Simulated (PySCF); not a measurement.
Isomers of [C4H5O2]- (charge -1), mass 85.029 u with the commonest isotopes. The calculation used PBE0-D3(BJ)/def2-SVP geometry optimisation, gas phase in PySCF. One conformer each, none proved a minimum here; rigid rotors. The geometries of the anions come from a basis without diffuse functions.

Question: Order these by rotational constant C, smallest first.
A. `[CH2:1]=[CH:2][CH2:3][C:4](=[O:5])[O-:6]` (charge -1) with C1–C2–C3–C4 -133°, C2–C3–C4–O5 144°
B. `[O:1]=[C:2]([O-:3])[CH:4]1[CH2:5][CH2:6]1` (charge -1) with O1–C2–C4–C5 36°
C. `[CH2:1]=[C:2]([CH3:3])[C:4](=[O:5])[O-:6]` (charge -1) with C1–C2–C4–O5 -175°
D. `C/C=C\C(=O)[O-]`

Answer: A (1854 MHz), D (1964 MHz), C (2210 MHz), B (2492 MHz).

Question: Order these by radius of gyration √(Σ m r²/M), smallest first.
A. `[O:1]=[C:2]([O-:3])[CH:4]1[CH2:5][CH2:6]1` (charge -1) with O1–C2–C4–C5 36°
B. `C/C=C\C(=O)[O-]`
C. `[CH2:1]=[C:2]([CH3:3])[C:4](=[O:5])[O-:6]` (charge -1) with C1–C2–C4–O5 -175°
D. `[CH2:1]=[CH:2][CH2:3][C:4](=[O:5])[O-:6]` (charge -1) with C1–C2–C3–C4 -133°, C2–C3–C4–O5 144°

Answer: A (1.618 Å), C (1.646 Å), B (1.745 Å), D (1.825 Å).

Question: Order these by rotational constant B, largest first.
A. `[O:1]=[C:2]([O-:3])[CH:4]1[CH2:5][CH2:6]1` (charge -1) with O1–C2–C4–C5 36°
B. `[CH2:1]=[C:2]([CH3:3])[C:4](=[O:5])[O-:6]` (charge -1) with C1–C2–C4–O5 -175°
C. `[CH2:1]=[CH:2][CH2:3][C:4](=[O:5])[O-:6]` (charge -1) with C1–C2–C3–C4 -133°, C2–C3–C4–O5 144°
D. `C/C=C\C(=O)[O-]`

Answer: B (3655 MHz), A (2860 MHz), D (2553 MHz), C (2151 MHz).

```csv
SMILES,point group,Ia (u·Å²),Ib (u·Å²),Ic (u·Å²),κ,μa (D),μb (D),μc (D)
O=C([O-])C1CC1,–,65.56,176.71,202.79,-0.86,4.95,1.22,0.02
C=CCC(=O)[O-],C1,59.04,234.98,272.52,-0.91,4.64,0.67,1.14
C=C(C)C(=O)[O-],near Cs,93.84,138.29,228.72,-0.09,4.73,0.07,0.04
C/C=C\C(=O)[O-],near Cs,62.81,197.95,257.36,-0.81,4.85,1.74,0.02
```

Run times: 4 timed runs behind this (PBE0-D3(BJ)/def2-SVP geometry optimisation; inputs of 11 atoms) needed 52 to 73 s of wall time each, on one thread of Arm Neoverse N1 (where recorded). Some hosts were shared with other jobs.
